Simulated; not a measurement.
A run for the program: R-CCSD(T)/aug-cc-pV(T+d)Z on PH3 (SMILES P) with ghost functions, monomers drawn apart or pushed together. Files ending in .json are basis or fitting sets from the Basis Set Exchange.

Input:
```yaml
crystal:
  periodic: [false, false, false]
  atoms:
    - {symbol: P, position_ang: [0.44601606, 0.45112153, 2.71099466]}
    - {symbol: H, position_ang: [0.12869582, -0.16693680, 3.94175332]}
    - {symbol: H, position_ang: [1.83158382, 0.17955174, 2.77356061]}
    - {symbol: H, position_ang: [0.53853654, 1.76070054, 3.23432202]}
basis:
  gaussian:
    orbitals: aug-cc-pV_T+d_Z.json
    ghost_atoms:
      - {symbol: F, position_ang: [-1.44370064, -0.22894985, -0.24384746]}
      - {symbol: H, position_ang: [-0.94647269, -0.05062702, 0.53323070]}
magnetization: {spin_polarized: false}
correlation: {method: ccsd_t, electrons: outside_noble_gas}
scf: {lower_state_search: off}
```

Q: Predict the final total energy.

A: -342.6990 hartree (reference determinant -342.4908, T1 diagnostic 0.013).

Q: How many basis functions does it have, and what does it roughly cost on one machine?

A: 193 functions; very roughly 24 core-seconds.
